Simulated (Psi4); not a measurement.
**C3HF3 (3,3,3-trifluoroprop-1-yne): wB97X/cc-pVDZ**

Aim: the energy change on altering one bond length of C3HF3 (3,3,3-trifluoroprop-1-yne) at wB97X/cc-pVDZ, from 2 runs. 

Program for the calculation: Psi4 1.11.

## (1) The structure to begin with

The species is C3HF3 (7 atoms), meant as a singlet with charge 0. As SMILES, `C#CC(F)(F)F`. The coordinates come from a PBE0-D4/def2-TZVP relaxation.

Bond lengths: C1–C2 1.195 Å, C2–C3 1.461 Å, C3–F4 1.335 Å, C3–F5 1.335 Å, C3–F6 1.335 Å, C1–H7 1.066 Å. Angles: C1–C2–C3 180.0°, C2–C3–F4 111.2°, C2–C3–F5 111.2°, C2–C3–F6 111.2°, F4–C3–F5 107.7°, F4–C3–F6 107.7°, F5–C3–F6 107.7°, C2–C1–H7 180.0°.

## (2) A single-point energy at wB97X/cc-pVDZ

Contents of job.py:

```python
import psi4

psi4.set_memory('2200 MB')
psi4.set_num_threads(1)
psi4.set_output_file('output.dat', False)

molecule = psi4.geometry("""
C      1.240120    -1.224310     0.056870
C      0.389860    -0.384860     0.017830
C     -0.649470     0.641190    -0.029790
F     -1.829820     0.117340    -0.368360
F     -0.353670     1.586810    -0.924540
F     -0.794980     1.236310     1.156350
H      1.997970    -1.972480     0.091640
symmetry c1
""")

options = {'basis': 'cc-pVDZ', 'puream': True, 'e_convergence': 1e-09, 'd_convergence': 1e-08, 'scf_type': 'pk', 'dft_radial_points': 99, 'dft_spherical_points': 590}
psi4.set_options(options)

energy_value, wavefunction = psi4.energy('wb97x', return_wfn=True)
print(f'wb97x energy: {energy_value:.10f} Eh')
```

Launch:

```
$ python job.py
```

output.dat:

```text
[...]
  Running in c1 symmetry.
[...]
  Nuclear repulsion =  231.021486174478355
[...]
  Multiplicity = 1
[...]
  Nalpha       = 23
  Nbeta        = 23
[...]
    Number of basis functions: 89
[...]
   @RKS iter   1:  -414.16187495805480   -6.00172e-01   6.44255e-03 DIIS/ADIIS
[...]
   @RKS iter  11:  -414.29596139118894   -1.98952e-12   1.99971e-09 DIIS
[...]
    Orbital Energies [Eh]
    ---------------------
    Doubly Occupied:
       1A    -24.797206     2A    -24.797183     3A    -24.797182
       4A    -10.544083     5A    -10.316072     6A    -10.307437
       7A     -1.457447     8A     -1.361578     9A     -1.361577
      10A     -0.942123    11A     -0.853239    12A     -0.754816
      13A     -0.717957    14A     -0.717957    15A     -0.664108
      16A     -0.586103    17A     -0.586102    18A     -0.546682
      19A     -0.546681    20A     -0.530765    21A     -0.521579
      22A     -0.426424    23A     -0.426423
[...]
  @RKS Final Energy:  -414.29596139118894
   => Energetics <=
    Nuclear Repulsion Energy =            231.0214861744783548
    One-Electron Energy =               -1030.3815116463181312
    Two-Electron Energy =                 419.5314116252052941
    DFT Exchange-Correlation Energy =     -34.4673475445544710
    Empirical Dispersion Energy =           0.0000000000000000
    VV10 Nonlocal Energy =                  0.0000000000000000
    Total Energy =                       -414.2959613911889392
[...]
 Multipole Moments:
 ------------------------------------------------------------------------------------
     Multipole            Electronic (a.u.)      Nuclear  (a.u.)        Total (a.u.)
 ------------------------------------------------------------------------------------
 L = 1.  Multiply by 2.5417464519 to convert [e a0] to [Debye]
 Dipole X            :         -3.1982428            3.8209523            0.6227095
 Dipole Y            :          3.1574345           -3.7721937           -0.6147591
 Dipole Z            :         -0.1466451            0.1752039            0.0285588
 Magnitude           :                                                    0.8755065
[...]
```

On the terminal:

```text
wb97x energy: -414.2959613912 Eh
```

It took 17 s on 1 thread of Intel Xeon Platinum 8488C (Sapphire Rapids), shared host; peak memory 1.3 GiB.

## (3) The distorted shape, same level

Contents of c3hf3.in:

```
memory 2.2 GB

molecule geom {
  C      1.283771    -1.402836    -0.298953
  C      0.433511    -0.563386    -0.337993
  C     -0.605819     0.462664    -0.385613
  F     -1.786169    -0.061186    -0.724183
  F     -0.310019     1.408284    -1.280363
  F     -0.794980     1.236310     1.156350
  H      2.041621    -2.151006    -0.264183
  units angstrom
  symmetry c1
  no_reorient
  no_com
}

set basis cc-pVDZ
set puream true
set e_convergence 1e-09
set d_convergence 1e-08
set scf_type pk
set dft_radial_points 99
set dft_spherical_points 590

e, wfn = energy('wb97x', return_wfn=True)
oeprop(wfn, 'DIPOLE', 'MAYER_INDICES', 'WIBERG_LOWDIN_INDICES')
```

Launch:

```
$ psi4 c3hf3.in c3hf3.out -n 1
```

c3hf3.out:

```text
[...]
  Running in c1 symmetry.
[...]
  Nuclear repulsion =  218.459156736790419
[...]
  Multiplicity = 1
[...]
  Nalpha       = 23
  Nbeta        = 23
[...]
    Number of basis functions: 89
[...]
   @RKS iter   1:  -414.06571857291948   -9.47084e-01   7.17187e-03 ADIIS/DIIS
[...]
   @RKS iter  13:  -414.23883269233545   -6.93490e-12   4.91873e-09 DIIS
[...]
    Orbital Energies [Eh]
    ---------------------
    Doubly Occupied:
       1A    -24.829018     2A    -24.829005     3A    -24.728479
       4A    -10.567952     5A    -10.333923     6A    -10.326691
       7A     -1.452999     8A     -1.384600     9A     -1.235298
      10A     -0.957672    11A     -0.866527    12A     -0.753625
      13A     -0.721706    14A     -0.681969    15A     -0.676033
      16A     -0.586743    17A     -0.580611    18A     -0.561457
      19A     -0.508073    20A     -0.478841    21A     -0.474353
      22A     -0.441089    23A     -0.437262
[...]
  @RKS Final Energy:  -414.23883269233545
   => Energetics <=
    Nuclear Repulsion Energy =            218.4591567367904190
    One-Electron Energy =               -1005.5133974283583029
    Two-Electron Energy =                 407.1571531647816755
    DFT Exchange-Correlation Energy =     -34.3417451655492343
    Empirical Dispersion Energy =           0.0000000000000000
    VV10 Nonlocal Energy =                  0.0000000000000000
    Total Energy =                       -414.2388326923354498
[...]
 Multipole Moments:
 ------------------------------------------------------------------------------------
     Multipole            Electronic (a.u.)      Nuclear  (a.u.)        Total (a.u.)
 ------------------------------------------------------------------------------------
 L = 1.  Multiply by 2.5417464519 to convert [e a0] to [Debye]
 Dipole X            :         33.4792964          -32.7113728            0.7679236
 Dipole Y            :        -23.8071493           22.8247131           -0.9824362
 Dipole Z            :         25.9616549          -26.5190955           -0.5574407
 Magnitude           :                                                    1.3658798
[...]
```

Wall time 18 s (1 thread of Intel Xeon Platinum 8488C (Sapphire Rapids), shared host); peak memory 1.2 GiB.

## (4) Summary of results

At wB97X/cc-pVDZ:

| quantity | value |
| --- | --- |
| first shape: total energy | -414.29596 Eh |
| first shape: dipole moment | 2.23 D |
| first shape: HOMO energy | -11.60 eV |
| first shape: LUMO energy | 2.41 eV |
| first shape: HOMO–LUMO gap | 14.01 eV |
| distorted shape: total energy | -414.23883 Eh |
| distorted shape: dipole moment | 3.47 D |
| distorted shape: HOMO energy | -11.90 eV |
| distorted shape: LUMO energy | 0.45 eV |
| distorted shape: HOMO–LUMO gap | 12.35 eV |
| energy change with the C3–F6 bond stretched from 1.335 to 1.735 Å | 1.555 eV |

**Reading.** With the C3–F6 bond stretched from 1.335 to 1.735 Å the energy rises by 1.55 eV (36 kcal/mol). The first shape isn't relaxed at this level, so the change isn't measured from a minimum.
